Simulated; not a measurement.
in.yaml

```yaml
crystal:
  periodic: [false, false, false]
  atoms:
    - {symbol: Ge, position_ang: [0.000000, -0.250672, 0.683888]}
    - {symbol: O, position_ang: [0.000000, 1.401313, 0.177319]}
    - {symbol: S, position_ang: [0.000000, -0.131339, -1.637755]}
basis:
  gaussian: {orbitals: cc-pVDZ}
magnetization: {spin_polarized: false, initial_magnetization: 4}
hamiltonian: {pseudopotentials: {relativity: scalar}}
correlation: {method: fic_mrcisd_q, electrons: valence}
accuracy: high
output: {forces: true}
```

```sh
$ dft run in.yaml --threads 1 --pin off --events-out ev --progress --plain --max-ram 2393MiB
```

Problem. How does this run end?

Solution. Refused. The input was made wrong on purpose (method needs an active space), so the run isn't a sound calculation of what was asked.
```
Error: this correlation method needs an active space: name one as the reference
```

Timing: the CCSD(T)/cc-pVDZ run behind this (3 atoms in its input) lasted 0.03 s of wall time on one thread of AMD EPYC 7B13. The host was shared, so the time is rough. The program was a development build.
